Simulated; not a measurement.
Debugging a short molecular-dynamics run of FHSSi, SMILES F[Si]S (unnamed code through its Python package).

Script `md_fhssi.py`:
```python
"""A short Born-Oppenheimer trajectory of FHSSi."""

import dft as az
import numpy as np

BASIS_SET = "6-31G*"
XC = "blyp"
N_STEPS = 30
TEMPERATURE_K = 300

geometry_ang = [
    ("F", [-1.1807, 0.0366, 1.1493]),
    ("Si", [0.0627, 0.9442, 0.7554]),
    ("S", [0.9758, -0.0237, -0.9199]),
    ("H", [0.1977, -1.0174, -1.0051]),
]
mol = az.Crystal.molecule()
for symbol, xyz in geometry_ang:
    mol = mol.atom(symbol, xyz)

setup = (
    mol.calculation()
    .basis(gaussian=BASIS_SET)
    .functional(XC)
    .md("nve", timestep=1.0, steps=N_STEPS, temperature=TEMPERATURE_K, initial_velocities="maxwell_boltzmann", seed=79)
)
frames = []
setup.session().execute(on_event=lambda e: frames.append(e["data"]) if e["event"] == "md_step" else None)
print("t (fs)   E_pot (eV)      E_kin (eV)   T (K)   d(0-1) (A)")
for f in frames[::3]:
    xyz = np.array(f["positions_ang"])
    print(f"{f['time_fs']:6.2f} {f['lagrangian_ev']:14.5f} {f['e_kin_ev']:10.5f} {f['temperature_k']:8.1f} {np.linalg.norm(xyz[0] - xyz[1]):9.4f}")
kept = np.array([f["conserved_ev"] for f in frames])
print(f"conserved energy moves by at most {1000 * np.ptp(kept):.3f} meV")
```

```console
$ python md_fhssi.py
Traceback (most recent call last):
  File "md_fhssi.py", line 28, in <module>
    setup.session().execute(on_event=lambda e: frames.append(e["data"]) if e["event"] == "md_step" else None)
    ^^^^^^^^^^^^^^^^^^^^^^^
  ...
AttributeError: 'dft.Session' object has no attribute 'execute'
```
(Library frames cut from the traceback.)

Find the fault and give the corrected script.

The fault: a session has to be planned before it's executed. The change:

```diff
--- before
+++ after
@@ -27,3 +27,3 @@
 frames = []
-setup.session().execute(on_event=lambda e: frames.append(e["data"]) if e["event"] == "md_step" else None)
+setup.session().plan().execute(on_event=lambda e: frames.append(e["data"]) if e["event"] == "md_step" else None)
 print("t (fs)   E_pot (eV)      E_kin (eV)   T (K)   d(0-1) (A)")
```

The mended script runs so:

```console
$ python md_fhssi.py
t (fs)   E_pot (eV)      E_kin (eV)   T (K)   d(0-1) (A)
  0.00   -21445.92428    0.07756    300.0    1.5890
  3.00   -21446.10518    0.24912    963.6    1.6205
  6.00   -21445.96893    0.11953    462.3    1.6573
  9.00   -21446.06157    0.20819    805.3    1.6912
 12.00   -21445.97160    0.12059    466.5    1.7163
 15.00   -21446.03104    0.17473    675.9    1.7288
 18.00   -21445.96495    0.11437    442.4    1.7270
 21.00   -21445.97760    0.12739    492.8    1.7110
 24.00   -21446.10602    0.24883    962.5    1.6830
 27.00   -21446.01158    0.16177    625.8    1.6475
 30.00   -21446.07966    0.22539    871.8    1.6113
conserved energy moves by at most 11.019 meV
```

Reading the output:
- Total energies depend on the basis set; only differences at equal settings carry meaning.
- The trajectory is only some femtoseconds long, so its temperature is not equilibrated; where the script doesn't relax first, it starts from a rough generated geometry.
- The temperature counts the internal degrees of freedom alone.
- With hydrogen a step over 0.5 fs is long.
- It ran for 36 s on 1 thread of Arm Neoverse V1 (shared host), peak memory 0.17 GiB.

(Lines on the test bed's own set-up are left out of the output.)
